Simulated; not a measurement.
Isolated molecules relaxed with PBE0-D4/def2-TZVP; ΔE leaves out vibrations. CCSD(T)/CBS adds triple-zeta CCSD(T) − MP2 to the extrapolated MP2 energy (def2 sets, frozen cores). Functionals use def2-TZVPP. B3LYP here is the variant with VWN-RPA as its local correlation; programs differ in this. HSE06 is defined as in plane-wave codes. For Mg outer-core shells are correlated without core-valence functions, which leaves a few kJ/mol of doubt a bond. One conformer a species, not always the lowest.

`[CH3][Mg][Cl]` + `SSS` → `CSSS` + `[MgH][Cl]`  (substitution at a C–Mg bond)

```tsv
level	ΔE (kJ/mol)	difference from CCSD(T)/CBS
LDA (SPW92)	20.0	-9.7
revPBE-D4	16.1	-13.6
r2SCAN-D4	22.4	-7.3
B97M-V	7.6	-22.1
PBE0-D4	20.5	-9.2
B3LYP-D4	21.5	-8.2
r2SCANh-D4	22.3	-7.4
ωB97X-V	18.9	-10.8
B2PLYP	26.9	-2.8
r2SCANh	23.5	-6.2
HSE06	24.4	-5.3
BHLYP	25.3	-4.4
HF/def2-TZVPP	18.5	-11.2
MP2/def2-TZVPP	26.2	-3.5
SCS-MP2/def2-TZVPP	24.6	-5.1
HF/CBS(def2)	19.3	-10.4
CCSD(T)/CBS	29.7	0
```

Largest T1 diagnostic among the species: 0.014.

Leaving LDA and LC-ωPBE aside and taking each functional with its dispersion term where it has one, the values spread over 19.3 kJ/mol, from B97M-V to B2PLYP. LDA lies −5.8 kJ/mol from PBE without D4. From BLYP to BHLYP (50 % exact exchange), in def2-TZVPP and without D4, ΔE moves by −5.4 kJ/mol.

CCSD(T)/CBS has its own doubt, a few kJ/mol and more with outer-core shells, so smaller differences from it don't rank the levels.

Wall-clock times of runs on species here (3 to 8 atoms): revPBE-D4/def2-TZVPP single point (4 runs), 0.35 to 2.8 s each; LC-wPBE/def2-TZVPP single point (3 runs), 0.75 to 3.5 s each; wB97X-V/def2-TZVPP single point (4 runs), 1.2 to 11 s each; PBE0-D4/def2-TZVP vibrational analysis (4 runs), 3.8 s to 2.3 min each. They ran on 2 to 4 threads of Arm Neoverse V1 or Arm Neoverse V2 (where recorded). Some hosts were shared with other jobs. The program was a development build.
